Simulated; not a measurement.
A made-up structure of CH2OS2, singlet:

```xyz
6
angstrom
O -0.5005 -1.8110 -0.0831
C -0.3110 -0.4906 -0.0088
S 1.4677 0.4041 -0.0872
S -1.8426 0.7603 0.1949
H 2.2196 -0.8912 -0.2331
H -1.0331 2.0284 0.2173
```

It is relaxed with PBE-D4/def2-SVP and then PBE0-D4/def2-TZVP. Atoms count as bonded within 1.22 times the sum of their covalent radii (H–H: 0.88 Å). The end point is not checked to be a true minimum.

Q: Does its bonding change? (Judge from chemistry; the calculation decides.)

A: Computed: No: no bond forms or breaks.

Where it ends: The first stage lowers the energy by 1.57 eV in 5 steps. It ends as CH₂OS₂ ([O][C]([SH])[SH]):
O1  (-0.446, -1.617, -0.074)
C2  (-0.277, -0.438, -0.008)
S3  (1.311, 0.361, -0.078)
S4  (-1.645, 0.679, 0.174)
H5  (1.981, -0.796, -0.208)
H6  (-0.923, 1.811, 0.194)
(Å)

Labels in which every atom is bracketed show which atoms are joined, not bond orders.

For scale, one of the runs: PBE0-D4/def2-TZVP relaxation, 148 basis functions, launched by `dft run in.yaml --threads 2 --pin off --events-out ev --progress --plain --max-ram 4352MiB`. The run took about 22 s on 2 CPU threads of an Arm Neoverse V1 (shared host).
